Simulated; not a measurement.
A run for the program: U-CCSD(T)/def2-TZVPPD on NaF, a point of a bond scan (R = 3.372 Å). Files ending in .json are basis or fitting sets from the Basis Set Exchange.

Input:
```yaml
crystal:
  periodic: [false, false, false]
  atoms:
    - {symbol: Na, position_ang: [-0.00000000, -0.00000000, -0.86715616]}
    - {symbol: F, position_ang: [0.00000000, 0.00000000, 2.50511780]}
basis:
  gaussian:
    orbitals: def2-TZVPPD.json
correlation: {method: ccsd_t, electrons: outside_noble_gas}
scf: {omitted_lower_state_checks: [cluster_reference]}
magnetization: {spin_polarized: true, initial_magnetization: 0}
```

The head of its log:

```
WARN dft: RAYON_NUM_THREADS=1 ignored (pool sized by the plan → 1); use --threads N
Functional definition: HF
these checks for a lower state are left out or cut short: cluster_reference
integrals: 0.07 GiB planned
574 factors; integrals over basis functions are off by at most 9.3e-4 eV
mean field: 0.13 GiB planned
mean field evaluation 1: about -7107.0859 eV, gradient 2.9e1 eV
mean field evaluation 2: about -7107.0859 eV, gradient 2.9e1 eV
mean field evaluation 4: about -7109.9622 eV, gradient 8.2e-1 eV
mean field evaluation 8: about -7109.9664 eV, gradient 1.4e-4 eV
mean field evaluation 16: about -7109.2976 eV, gradient 3.3e-2 eV
mean field evaluation 32: about -7107.3954 eV, gradient 3.8e-1 eV
mean field evaluation 64: about -7109.2976 eV, gradient 5.8e-3 eV
mean field evaluation 96: about -7107.2179 eV, gradient 1.4e0 eV
mean field -7109.96643190 eV, -261.2864470638 hartree, gradient 2.0e-6 eV, S^2 0.000000; 8 other end points of the search recorded, 0 dependent functions left out
6 core orbitals not correlated
reference -7109.96643190 eV, -261.2864470638 hartree; 4, 4 occupied and 65, 65 virtual orbitals, 574 factors
```

Task: Give the final energy of this run.

Result: -261.5791 hartree (reference determinant -261.2864, T1 diagnostic 0.028).
